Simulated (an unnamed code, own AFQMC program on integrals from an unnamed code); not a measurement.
# SiNF (triplet): quantum Monte Carlo beside coupled cluster at distance N2–Si3 = 2.056 Å, cc-pVDZ, part 2 of 2

unnamed code, Gaussian basis, and an in-house AFQMC program on its integrals; all values are calculated; cc-pVDZ, frozen cores.

## (13) Phaseless AFQMC, CISD trial on UHF

It reads the integrals that the CCSD(T) run on this determinant wrote.

On the command line:

```bash
> afqmc ham --method phaseless --trial cisd --walkers 60 --populations 1 --least-time 40 --time-step 0.005 --steps-per-block 50 --equilibration-blocks 28 --max-blocks 300 --target-error 0.00048 --factor-cut 1e-05 --start spin_pure --seed 4833 --release-times 0.24,0.51,0.99,1.62,2.4 --release-step 0.03 --release-every 4 --taylor-order 6
```

The program printed:

```text
orbitals 39  electrons 9 7  factors 280 of 450
reference energy -442.76319297 Eh
CCSD correlation -0.38901657 Eh in 29 cycles, weight of the determinant in the CISD state 0.7627
energy of the start -443.115462 Eh
 block  time / (1/Eh)  mean weight  energy / Eh
     1     0.250  0.9994  -443.137423
     2     0.500  1.0007  -443.143457
     3     0.750  1.0012  -443.151118
     4     1.000  1.0023  -443.144976
     5     1.250  1.0005  -443.164800
     6     1.500  0.9971  -443.170009
     7     1.750  1.0008  -443.176360
     8     2.000  1.0019  -443.164635
     9     2.250  1.0005  -443.161475
    10     2.500  0.9985  -443.158839
    17     4.250  1.0014  -443.171861
    25     6.250  0.9968  -443.159973
    33     8.250  0.9996  -443.161805
    41    10.250  0.9989  -443.164793
    49    12.250  1.0022  -443.195718
    57    14.250  1.0030  -443.162473
    65    16.250  0.9992  -443.175828
    73    18.250  1.0026  -443.155865
    81    20.250  1.0000  -443.166745
    89    22.250  1.0014  -443.156933
    97    24.250  0.9971  -443.155607
   105    26.250  0.9967  -443.147184
   113    28.250  1.0043  -443.153848
   121    30.250  1.0017  -443.156972
   129    32.250  0.9952  -443.167215
   137    34.250  0.9984  -443.169056
   145    36.250  0.9983  -443.164683
   153    38.250  0.9987  -443.158389
   161    40.250  0.9972  -443.150556
   169    42.250  0.9988  -443.178743
   177    44.250  1.0021  -443.175263
   185    46.250  0.9967  -443.167504
   193    48.250  1.0027  -443.151280
   201    50.250  1.0002  -443.153840
   209    52.250  1.0003  -443.154869
   217    54.250  0.9998  -443.147042
   225    56.250  0.9948  -443.169560
   233    58.250  0.9989  -443.165082
   241    60.250  1.0000  -443.195236
   249    62.250  0.9980  -443.194135
   257    64.250  1.0029  -443.163453
   265    66.250  1.0003  -443.179797
   273    68.250  1.0006  -443.168775
   281    70.250  1.0004  -443.163699
   289    72.250  1.0012  -443.148016
   297    74.250  1.0055  -443.163850
   305    76.250  0.9814  -443.190427
   313    78.250  0.9985  -443.165808
   321    80.250  1.0003  -443.158583
blocks merged  error / Eh  count
     1  0.000672  300
     2  0.000760  150
     4  0.000808  75
     8  0.000839  37
    16  0.000688  18
    32  0.000312  9
released: time / (1/Eh)  energy / Eh  error  mean overlap
  0.24  -443.164291  0.001303  0.9896
  0.51  -443.164657  0.001303  0.9872
  0.99  -443.166178  0.001790  0.9862
  1.62  -443.161365  0.002895  1.0255
  2.40  -443.166377  0.003893  1.0107
energy -443.163576 +/- 0.000839 Eh
```

Hardware: 1 thread of AMD EPYC 9R45 (Zen 5), shared host.

Energy -12059.0952 ± 0.0228 eV. Caveats: constraint bias not in the error; error above the target.

## (14) Phaseless AFQMC, single-determinant trial on UHF

It reads the integrals that the CCSD(T) run on this determinant wrote.

On the command line:

```bash
> afqmc ham --method phaseless --trial hf --walkers 120 --populations 1 --least-time 40 --time-step 0.005 --steps-per-block 20 --equilibration-blocks 112 --max-blocks 600 --target-error 0.00144 --factor-cut 1e-05 --start spin_pure --seed 4562 --taylor-order 6
```

The program printed:

```text
orbitals 39  electrons 9 7  factors 280 of 450
reference energy -442.76319297 Eh
CCSD correlation -0.38901657 Eh in 29 cycles, weight of the determinant in the CISD state 0.7627
energy of the start -442.768296 Eh
 block  time / (1/Eh)  mean weight  energy / Eh
     1     0.100  1.0021  -442.905211
     2     0.200  1.0040  -442.996146
     3     0.300  1.0060  -443.063215
     4     0.400  1.0038  -443.094086
     5     0.500  1.0026  -443.085203
     6     0.600  1.0002  -443.115643
     7     0.700  1.0026  -443.081589
     8     0.800  1.0000  -443.122563
     9     0.900  1.0062  -443.140222
    10     1.000  1.0009  -443.147070
    18     1.800  0.9999  -443.139087
    35     3.500  0.9988  -443.139829
    52     5.200  1.0023  -443.149355
    69     6.900  1.0029  -443.203350
    86     8.600  0.9984  -443.169873
   103    10.300  1.0003  -443.189136
   120    12.000  1.0017  -443.150133
   137    13.700  1.0005  -443.173286
   154    15.400  0.9984  -443.114599
   171    17.100  1.0009  -443.230276
   188    18.800  0.9969  -443.123084
   205    20.500  1.0029  -443.166554
   222    22.200  0.9998  -443.127042
   239    23.900  1.0014  -443.170886
   256    25.600  0.9995  -443.161221
   273    27.300  0.9993  -443.203887
   290    29.000  0.9972  -443.119976
   307    30.700  0.9980  -443.188992
   324    32.400  1.0024  -443.163117
   341    34.100  0.9998  -443.096976
   358    35.800  1.0017  -443.240790
   375    37.500  1.0014  -443.122879
   392    39.200  1.0017  -443.139759
   409    40.900  0.9982  -443.152848
   426    42.600  0.9994  -443.108543
   443    44.300  1.0002  -443.176804
   460    46.000  1.0026  -443.135262
   477    47.700  0.9992  -443.200245
   494    49.400  0.9983  -443.141749
   511    51.100  0.9985  -443.165951
   528    52.800  0.9943  -443.160764
   545    54.500  0.9995  -443.157562
   562    56.200  1.0000  -443.254559
   579    57.900  0.9994  -443.172536
   596    59.600  1.0010  -443.175722
   613    61.300  0.9977  -443.143643
   630    63.000  1.0008  -443.220400
   647    64.700  0.9945  -443.115556
   664    66.400  1.0041  -443.188842
   681    68.100  0.9982  -443.140660
   698    69.800  1.0012  -443.106769
blocks merged  error / Eh  count
     1  0.001280  600
     2  0.001657  300
     4  0.002130  150
     8  0.002589  75
    16  0.002895  37
    32  0.002365  18
    64  0.002164  9
energy -443.162164 +/- 0.002895 Eh
```

Energy -12059.0568 ± 0.0788 eV. Caveats: constraint bias not in the error; error above the target.

## (15) Free-projection AFQMC, CISD trial on UHF

It reads the integrals that the CCSD(T) run on this determinant wrote.

On the command line:

```bash
> afqmc ham --method free --trial cisd --walkers 60 --time-step 0.03 --max-blocks 80 --target-error 0.00048 --factor-cut 1e-05 --seed 3647 --times 0,0.21,0.42,0.81,1.2,1.8,2.4,3 --taylor-order 8
```

The program printed:

```text
orbitals 39  electrons 9 7  factors 280 of 450
reference energy -442.76319297 Eh
CCSD correlation -0.38901657 Eh in 29 cycles, weight of the determinant in the CISD state 0.7627
repeat  energy at the last time / Eh  error
    10  -443.162226  0.013001
    20  -443.154516  0.005324
    30  -443.160936  0.004333
    40  -443.162460  0.003494
    50  -443.163122  0.002994
    60  -443.163752  0.003240
    70  -443.163427  0.002785
    80  -443.163637  0.002557
time / (1/Eh)  energy / Eh  error  mean overlap
  0.00  -443.152791  0.000659  1.3116
  0.21  -443.158410  0.000752  1.3079
  0.42  -443.159314  0.000790  1.3170
  0.81  -443.161461  0.000841  1.3278
  1.20  -443.162803  0.001136  1.3392
  1.80  -443.160048  0.001443  1.3922
  2.40  -443.166742  0.001929  1.3530
  3.00  -443.163637  0.002557  1.3965
energy -443.163637 +/- 0.002557 Eh
```

Hardware: 1 thread of AMD EPYC 9R45 (Zen 5), shared host.

Energy -12059.0969 ± 0.0696 eV. The run doesn't count as converged. Caveats: remainder of the start not in the error; start is not spin pure; error above the target.

## (16) AFQMC on the ladder

On the ROHF determinant, counted from CCSD(T) (a yardstick, not exact):

```csv
level,energy (eV),from CCSD(T) (meV),statistical error (meV)
HF,-12047.9616,+11084.2,
MP2,-12057.9114,+1134.4,
CCSD,-12058.7872,+258.6,
CCSD(T),-12059.0458,0.0,
"Phaseless AFQMC, CISD trial, step 0.005, 60 walkers",-12059.0484,-2.6,18.0
"Phaseless AFQMC, single-determinant trial, step 0.005, 120 walkers",-12059.0888,-43.0,82.9
"Free-projection AFQMC, CISD trial, step 0.03, 60 walkers",-12059.0489,-3.2,38.5
```

On the UHF determinant, counted from CCSD(T) (a yardstick, not exact):

```csv
level,energy (eV),from CCSD(T) (meV),statistical error (meV)
HF,-12048.2003,+10841.9,
MP2,-12057.7494,+1292.8,
CCSD,-12058.7859,+256.2,
CCSD(T),-12059.0422,0.0,
"Phaseless AFQMC, CISD trial, step 0.005, 60 walkers",-12059.0952,-53.1,22.8
"Phaseless AFQMC, single-determinant trial, step 0.005, 120 walkers",-12059.0568,-14.7,78.8
```

The functionals' totals stand on their own zeros and serve differences with other points: PBE -12072.801 eV; r2SCAN -12078.423 eV; PBE0 -12073.464 eV; B3LYP -12081.595 eV; wB97M-V -12079.705 eV; B2PLYP -12074.469 eV.

## (17) What came out

The summary covers parts 1 to 2.

| quantity | value |
| --- | --- |
| Phaseless AFQMC, CISD trial on ROHF from CCSD(T) | -2.6 ± 18.0 meV |
| Phaseless AFQMC, single-determinant trial on ROHF from CCSD(T) | -43.0 ± 82.9 meV |
| Free-projection AFQMC, CISD trial on ROHF from CCSD(T) | -3.2 ± 38.5 meV |
| Phaseless AFQMC, CISD trial on UHF from CCSD(T) | -53.1 ± 22.8 meV |
| Phaseless AFQMC, single-determinant trial on UHF from CCSD(T) | -14.7 ± 78.8 meV |

What this shows: On ROHF the phaseless walk with the CISD trial lies -2.6 meV from CCSD(T), within three error bars. Free projection has no constraint; at the last time it gives -3.2 ± 38.5 meV. On UHF the phaseless walk with the CISD trial lies -53.1 meV from CCSD(T), within three error bars. Error bars are statistical and leave out the constraint, the time step and what remains of the start.
